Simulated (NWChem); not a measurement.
# MP2/SBKJC-VDZ (core potential) run of C3H6O3 (1,3,5-trioxane)

What is the vertical ionisation energy of C3H6O3 (1,3,5-trioxane) at MP2/SBKJC-VDZ (core potential)? 

Program for the calculation: NWChem 7.3.0.

### 1 The structure to begin with

The species is C3H6O3 (12 atoms), meant as a singlet with charge 0. As SMILES, `C1OCOCO1`. The coordinates come from a PBE0-D4/def2-TZVP relaxation. The six-membered ring is boat-like, not the chair, which as a rule lies lower.

Bond lengths: C1–O2 1.406 Å, O2–C3 1.406 Å, C3–O4 1.398 Å, O4–C5 1.404 Å, C1–O6 1.398 Å, C5–O6 1.404 Å, C1–H7 1.100 Å, C1–H8 1.090 Å, C3–H9 1.090 Å, C3–H10 1.100 Å, C5–H11 1.097 Å, C5–H12 1.097 Å. Some angles: C1–O2–C3 110.4°, O2–C1–O6 110.7°, O2–C3–O4 110.7°, C3–O4–C5 110.4°, O4–C5–O6 110.9°, C1–O6–C5 110.4°, O2–C1–H7 109.9°, O2–C1–H8 108.0°, O6–C1–H7 110.3°, O6–C1–H8 107.8°.

### 2 A single-point energy at MP2/SBKJC-VDZ (core potential)

geom.nw reads:

```
start geom
title "C3H6O3"
memory 2200 mb
geometry units angstroms noautosym nocenter noautoz
   C     -0.908600    -0.603100     0.776800
   O      0.282700    -0.252400     1.436900
   C      1.174400     0.367100     0.543000
   O      1.015900    -0.147200    -0.747600
   C     -0.237900     0.214400    -1.266900
   O     -1.194600     0.309800    -0.243100
   H     -0.823100    -1.619600     0.365200
   H     -1.720800    -0.556600     1.501700
   H      2.189000     0.139800     0.869000
   H      1.009000     1.454600     0.542700
   H     -0.501500    -0.561900    -1.995500
   H     -0.207400     1.199600    -1.748200
end
basis spherical bse
   * library SBKJC-VDZ
end
ecp bse
   C library SBKJC-VDZ
   O library SBKJC-VDZ
end
scf
   thresh 1e-08
   maxiter 80
   noprint "final vectors analysis"
end
mp2
   tight
end
task mp2 energy
```

The run is started by

```console
$ nwchem geom.nw > geom.out
```

Log:

```text
[...]
  functions       =    60
[...]
  wavefunction    = RHF
[...]
         Total SCF energy =    -66.826159106904
      One-electron energy =   -409.930096600555
      Two-electron energy =    190.642135649070
 Nuclear repulsion energy =    152.461801844581
        Time for solution =      3.6s
[...]
          Total MP2 energy           -67.355158200360
[...]
```

Run time: 5.4 s. Hardware: 1 thread of Intel Xeon Platinum 8375C at 2.90GHz (Ice Lake), shared host; peak memory 0.15 GiB.

### 3 The doublet cation, same level

nw.nw reads:

```
start nw
memory stack 880 mb heap 220 mb global 1100 mb
charge 1
geometry units angstroms noautosym nocenter noautoz
 C     -0.908600    -0.603100     0.776800
 O      0.282700    -0.252400     1.436900
 C      1.174400     0.367100     0.543000
 O      1.015900    -0.147200    -0.747600
 C     -0.237900     0.214400    -1.266900
 O     -1.194600     0.309800    -0.243100
 H     -0.823100    -1.619600     0.365200
 H     -1.720800    -0.556600     1.501700
 H      2.189000     0.139800     0.869000
 H      1.009000     1.454600     0.542700
 H     -0.501500    -0.561900    -1.995500
 H     -0.207400     1.199600    -1.748200
end
basis spherical bse
 C library SBKJC-VDZ
 O library SBKJC-VDZ
 H library SBKJC-VDZ
end
ecp bse
 C library SBKJC-VDZ
 O library SBKJC-VDZ
end
scf
 nopen 1
 uhf
 thresh 1e-08
 maxiter 80
 noprint "final vectors analysis"
end
mp2
 tight
end
task mp2 energy
```

The run is started by

```console
$ nwchem nw.nw > nw.out
```

Log:

```text
[...]
  functions       =    60
[...]
  wavefunction    = UHF
[...]
         Total SCF energy =    -66.473655559137
      One electron energy =   -400.694625352886
      Two electron energy =    181.759167949168
 Nuclear repulsion energy =    152.461801844581
                       Sz =      0.5000
                 Sz(Sz+1) =      0.7500
                      S^2 =      0.7628
[...]
          Total MP2 energy           -66.971459106829
[...]
```

Wall time 15 s (1 thread of Intel Xeon Platinum 8375C at 2.90GHz (Ice Lake), shared host); peak memory 0.15 GiB.

### 4 Summary of results

At MP2/SBKJC-VDZ (core potential):

```
                                          quantity         value
                      singlet C3H6O3: total energy  -67.35516 Eh
                singlet C3H6O3: correlation energy    -529.0 mEh
                      doublet cation: total energy  -66.97146 Eh
                doublet cation: correlation energy    -497.8 mEh
 doublet cation: ⟨S²⟩ of the reference determinant         0.763
vertical ionisation energy (to the doublet cation)     10.441 eV
```

What this shows: The vertical ionisation energy comes to 10.44 eV (241 kcal/mol). Mulliken charges (singlet C3H6O3) run from -0.32 on O4 to +0.18 on H8.
